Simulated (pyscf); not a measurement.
Thermochemistry of product channels of HO–Hf(F)(F)–F (SMILES [OH][Hf]([F])([F])[F]) + H• (SMILES [H]) on the doublet surface, in eV, from ωB97M-D3(BJ)/def2-TZVP energies (ideal gas, 1 atm, RRHO with modes under 100 cm⁻¹ raised to 100, one conformer, R ln 2 for rigid chiral ones). Optimised with ωB97X-D3(BJ)/def2-SVP in PySCF.

```
products                                                                    ΔE  ΔH(298 K)  ΔG(600 K)  ΔG(1200 K)
-----------------------------------------------------------------------  -----  ---------  ---------  ----------
[HO–Hf(F)–F]• (SMILES [OH][Hf]([F])[F]) + HF (SMILES F)                  +0.89      +1.07      +0.81       +0.63
[HO–HfH–F]• (SMILES [OH][HfH][F]) + F–F (SMILES FF)                      +8.78      +8.85      +8.52         ___
[O–HfH(F)–F]• (SMILES [O][HfH]([F])[F]) + HF (SMILES F)                    ___      +3.10      +2.85       +2.68
H₂O (SMILES O) + F–Hf–F (SMILES [F][Hf][F]) [singlet] + F• (SMILES [F])    ___      +7.22      +6.24       +5.40
OH• (SMILES [OH]) + F–HfH(F)–F (SMILES [F][HfH]([F])[F])                 +2.22      +2.26      +2.08       +1.98
HO–HfH(F)–F (SMILES [OH][HfH]([F])[F]) + F• (SMILES [F])                 +3.30      +3.39      +3.26       +3.17
```

### Question
Complete the blanks.

### Answer

- [HO–HfH–F]• (SMILES [OH][HfH][F]) + F–F (SMILES FF), ΔG(1200 K): +8.28
- [O–HfH(F)–F]• (SMILES [O][HfH]([F])[F]) + HF (SMILES F), ΔE: +3.04
- H₂O (SMILES O) + F–Hf–F (SMILES [F][Hf][F]) [singlet] + F• (SMILES [F]), ΔE: +7.04

These are energies of the channels, which say nothing of barriers. A restricted singlet here is unstable towards spin polarisation, as is usual where a triplet lies low; its energy is less safe. Left out: orbital degeneracy and the spin-orbit lowering of F, OH. Open-shell species with a d-block atom are single-reference here; other states, and whether the spin sits on metal or ligand, were not checked. Elements past Kr carry the def2 core potentials, without spin-orbit coupling.
